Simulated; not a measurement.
in.yaml

```yaml
crystal:
  periodic: [false, false, false]
  atoms:
    - {symbol: B, position_ang: [0.000000, 0.000000, 1.071900]}
    - {symbol: Si, position_ang: [0.000000, 0.000000, -0.760700]}
    - {symbol: C, position_ang: [0.000000, 0.000000, -2.560900]}
    - {symbol: H, position_ang: [0.000000, 0.000000, 2.249700]}
basis:
  gaussian: {orbitals: cc-pVDZ}
magnetization: {spin_polarized: false, initial_magnetization: 4}
correlation: {method: ccsdt_q, electrons: outside_noble_gas}
```

```sh
$ dft run in.yaml --threads 1 --pin off --events-out ev --progress --plain --max-ram 2393MiB
```

Log:

```
915 factors; integrals over basis functions are off by at most 1.6e-7 eV
mean field evaluation 1: about -9571.1499 eV, gradient 1.4e1 eV
mean field evaluation 2: about -9571.1530 eV, gradient 1.4e1 eV
mean field evaluation 4: about -9572.2577 eV, gradient 2.2e0 eV
mean field evaluation 8: about -9572.2796 eV, gradient 6.3e-4 eV
mean field evaluation 16: about -9572.2743 eV, gradient 1.7e-1 eV
mean field evaluation 32: about -9571.9298 eV, gradient 3.7e-5 eV
mean field evaluation 64: about -9568.2123 eV, gradient 8.5e-1 eV
mean field evaluation 96: about -9564.5463 eV, gradient 2.6e1 eV
mean field evaluation 128: about -9566.0539 eV, gradient 2.1e1 eV
mean field evaluation 160: about -9561.2166 eV, gradient 3.2e1 eV
...
mean field -9572.27959533 eV, -351.7747868041 hartree, gradient 2.9e-6 eV, S^2 6.000000; 11 other end points of the search recorded, 0 dependent functions left out
...
determinant -9572.27959533 eV, -351.7747868041 hartree, with singles and doubles -9579.36351795 eV, -352.0351161590 hartree
determinant -9571.92984051 eV, -351.7619335516 hartree, with singles and doubles -9579.07600932 eV, -352.0245504117 hartree
determinant -9569.61088330 eV, -351.6767134461 hartree, with singles and doubles -9576.63266674 eV, -351.9347592279 hartree
determinant -9568.64265295 eV, -351.6411316370 hartree, with singles and doubles -9576.28881284 eV, -351.9221228302 hartree
determinant -9568.20809106 eV, -351.6251617820 hartree, with singles and doubles -9575.71107409 eV, -351.9008913227 hartree
determinant -9572.27959533 eV, -351.7747868041 hartree, with singles and doubles -9579.36519511 eV, -352.0351777933 hartree
determinant -9571.92984051 eV, -351.7619335516 hartree, with singles and doubles -9579.09006002 eV, -352.0250667652 hartree
7 core orbitals not correlated: weight in the atoms' cores, before any rotation towards them, 1.000 or more for the frozen orbitals, at most 0.000 for the correlated occupied ones
reference -9572.27959533 eV, -351.7747868041 hartree; 8, 4 occupied and 36, 40 virtual orbitals, 915 factors
second order -5.84236795 eV of doubles, -0.11015870 eV of singles
...
cycle  17  -7.47595610 eV  change    1.0e-5 eV  update   2.7e-5
cycle  18  -7.47595588 eV  change    2.2e-7 eV  update   1.5e-5
cycle  19  -7.47596430 eV  change   -8.4e-6 eV  update   1.1e-5
cycle  20  -7.47597572 eV  change   -1.1e-5 eV  update   7.9e-6
cycle  21  -7.47598452 eV  change   -8.8e-6 eV  update   6.0e-6
cycle  22  -7.47598773 eV  change   -3.2e-6 eV  update   4.0e-6
cycle  23  -7.47598735 eV  change    3.8e-7 eV  update   2.6e-6
cycle  24  -7.47598688 eV  change    4.7e-7 eV  update   1.6e-6
cycle  25  -7.47598836 eV  change   -1.5e-6 eV  update   8.5e-7
cycle  26  -7.47598933 eV  change   -9.6e-7 eV  update   5.6e-7
perturbative correction -0.03047916 eV, -0.0011200884 hartree
Total energy: -9579.78606381 eV, -352.0506444329 hartree
```

Ran on 1 thread of Arm Neoverse N1, shared host: 1.9 min wall, 0.75 GiB peak host memory.
